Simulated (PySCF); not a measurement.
We consider zinc-blende GaP, described by G0W0@Hartree–Fock (GTH pseudopotentials, Gaussian basis, analytic continuation; PySCF).

The same calculation (at the measured cell, 20.240 Å³/atom) with different numerical settings; throughout: k mesh 2×2×2:

| run | basis | gap over the k-points evaluated (eV) |
|---|---|---|
| 1 | DZ | 2.880 |
| 2 | TZ | 2.865 |
| 3 | QZ | ___ |

### Question
Complete the blanks.

### Answer

- 3, gap over the k-points evaluated (eV): 2.915

In the column gap over the k-points evaluated (eV) the first row differs from the last by -0.035 and the next to last by -0.050.

The last row is no converged limit: other settings stay fixed.

Spin–orbit coupling is not included.
